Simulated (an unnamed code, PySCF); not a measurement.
Species: C₃H₁₂OSi₂, charge 0, multiplicity 1. 
Coordinates optimised at B3LYP-D3(BJ)/def2-TZVP (unnamed code):
SMILES: C(O[SiH3])CC[SiH3]
```xyz
18

Si    -2.3171     0.5580     0.5617
C     -1.6038    -0.8577    -0.4554
C     -0.6172    -0.4608    -1.5614
C      0.6014     0.2893    -1.0539
O      1.2740    -0.5006    -0.0782
Si     2.4610     0.0825     0.9012
H     -2.8874     1.5998    -0.3307
H     -3.3950     0.0489     1.4440
H     -1.2873     1.2011     1.4131
H     -2.4447    -1.4000    -0.8974
H     -1.1175    -1.5543     0.2318
H     -1.1131     0.1732    -2.3029
H     -0.2766    -1.3566    -2.0880
H      0.3036     1.2488    -0.6124
H      1.2809     0.5058    -1.8853
H      1.9832     1.2718     1.6503
H      3.6559     0.4835     0.1151
H      2.8096    -1.0101     1.8308
```
Charge 0, spin multiplicity 1.


Property: enthalpy of formation at 298 K (from the atomisation energy, B3LYP-D3(BJ)/def2-TZVP harmonic zero-point and thermal terms from PySCF, and the atoms' enthalpies of formation in the G2/97 table, which holds older values for B and Si; no spin-orbit terms, and no core term in the frozen-core levels), in kcal/mol. Valence correlation only, unless marked. UHF or UKS for open shells. No spin-orbit coupling. Non-relativistic. The coupled-cluster limit lacks core correlation, which all-electron functionals hold. CBS marks a two-point X^-3 extrapolation of the correlation energy; Hartree-Fock from the larger set.

```csv
level,program,enthalpy of formation at 298 K (kcal/mol)
HF/aug-cc-pV(D+d)Z,unnamed code,337.4
HF/cc-pV(D+d)Z,unnamed code,339.6
revPBE/def2-TZVPD,unnamed code,-11.4
PBE0/6-31G*,unnamed code,-44.4
PBE0/def2-SVP,unnamed code,-52.6
PBE0-D3(BJ)/def2-TZVPD,unnamed code + dftd3,-56.9
r2SCANh/def2-TZVPD,unnamed code,-52.9
```

Task: Estimate the value at CCSD(T)/CBS(cc-pV(T+d)Z,cc-pV(Q+d)Z) as computed with the unnamed code.

Result: -64.8 kcal/mol
